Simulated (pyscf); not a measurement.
Optimised with ωB97X-D3(BJ)/def2-SVP in PySCF.

Q: Estimate the classical barrier height and the reaction energy of water (H₂O) + H₃C–CH⁺–CH₃ → H₃C–CH₂–CH₂–OH₂⁺ at ωB97M-D3(BJ)/def2-TZVP. The step runs on the singlet surface, breaks C–H and forms C–O, C–H; take the separated reactants as zero.

A: ΔE‡ = -1.0 kcal/mol, ΔE = -22.3 kcal/mol. Zero-point energy shifts the barrier by +2.7 kcal/mol. It is a 1,2-hydride shift coupled to attack of water on the terminal carbon, with an imaginary mode of 450i cm⁻¹. On the reactant side the descent ends in a bound adduct, 14.3 kcal/mol under the separated species and 13.6 kcal/mol under the saddle at ωB97X-D3(BJ)/def2-TZVP. At ωB97M-D3(BJ) the saddle lies under the separated reactants, which points to a path from their complex (located at ωB97X-D3(BJ) alone). This is the saddle that the search found; another between the same sides may lie lower.
